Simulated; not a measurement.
A run for the program: U-PBE/def2-TZVPP on H2P (SMILES [PH2]), 2S+1 = 2.

Input:
```yaml
crystal:
  periodic: [false, false, false]
  atoms:
    - {symbol: P, position_ang: [-0.00041832, 0.11660369, 0.00000000]}
    - {symbol: H, position_ang: [-1.01843524, -0.87819260, 0.00000000]}
    - {symbol: H, position_ang: [1.02470997, -0.87086282, 0.00000000]}
basis:
  gaussian:
    orbitals: def2-TZVPP
hamiltonian:
  xc: {name: PBE}
magnetization: {spin_polarized: true, initial_magnetization: 1}
accuracy: high
relax: {f_tol: 0.0005, max_steps: 60}
output: {forces: true}
```

Question: Give the final energy of this run.

Answer: -342.3489 hartree.

Question: How many basis functions does it have, and what does it roughly cost on one machine?

Answer: 70 functions; around 15 core-seconds (rough).
